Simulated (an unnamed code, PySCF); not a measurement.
# How the smallest direct gap on the k points sampled of zinc-blende BP moves with the method

No measured value is used here.

```
level (code)             value (eV)  cell (Å³/atom)
----------------------  -----------  --------------
LDA (unnamed code)                   3.38           11.68
PBE (unnamed code)                   3.40           11.68
PBEsol-D3(BJ) (unnamed code)         3.41           11.30
r²SCAN-D4 (unnamed code)             3.62           11.55
r²SCAN0 (unnamed code)                  …           11.68
r²SCANh (unnamed code)               4.18           11.68
Hartree–Fock (unnamed code)             …           11.68
evGW@PBE (PySCF)        4.61 ± 0.05           11.68
G0W0@PBEsol (unnamed code)              …           11.68
```

Task: What belongs in the gaps?

Result: 
- r²SCAN0 (unnamed code), value (eV): 5.08
- Hartree–Fock (unnamed code), value (eV): 10.70
- G0W0@PBEsol (unnamed code), value (eV): 4.35

At these levels the smallest gap is indirect and lower: LDA 1.18, PBE 1.24, PBEsol-D3(BJ) 1.08, r²SCAN-D4 1.40, r²SCAN0 2.72, r²SCANh 1.93, Hartree–Fock 7.83, evGW@PBE 2.17, G0W0@PBEsol 2.00 eV. Computed values are for a static lattice.  A ± on a computed value is a rough bar: the spread of its extrapolation, a floor set from checks against published values, or a statistical error. Values are at the measured cell; PBEsol-D3(BJ) at the level's own equilibrium cell; r²SCAN-D4 at the level's own equilibrium cell. Cutoffs and k meshes differ between the levels. The unnamed code's density-functional and Hartree–Fock values are scalar-relativistic unless marked +SOC, with PAW data made under PBE.
